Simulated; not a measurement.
Chalcopyrite AgGaSe2, relaxed (plane waves) with several semilocal functionals. Each gives its own volume and its own bulk modulus:

| level | V0 (Å³/atom) | bulk modulus (GPa) | ln V0 | ln B0 |
|---|---|---|---|---|
| LDA | 23.465 | 67.37 | 3.1555 | 4.2102 |
| PBEsol-D3(BJ) | 23.510 | 66.04 | 3.1574 | 4.1903 |
| PBEsol | 24.290 | 60.31 | 3.1901 | 4.0995 |
| PBE-D4 | 24.541 | 58.12 | 3.2003 | 4.0625 |
| PBE-D3(BJ) | 24.651 | 57.01 | 3.2048 | 4.0432 |
| revPBE | 26.543 | 44.60 | 3.2788 | 3.7977 |

Task: Fit a straight line to ln B0 against ln V0. What does it predict for r²SCAN, whose volume is 24.873 Å³/atom?

Result: With x = ln V0 and y = ln B0: means 3.19782 and 4.06723; Σ(Δx Δy) = -0.03328, Σ(Δx²) = 0.01010, so the slope is -3.30. At x = 3.2138 the line gives y = 4.06723 + (-3.30) × (3.2138 − 3.19782) = 4.0145, or 55.40 GPa. The run with r²SCAN gives 57.41 GPa, +3.6 % from the line. The rows used scatter about it by up to 1.0 %, while the largest value lies 51 % above the smallest.

The program's density-functional and Hartree–Fock values are scalar-relativistic unless marked +SOC, with PAW data made under PBE.

The program is a quantum-chemistry and plane-wave code.
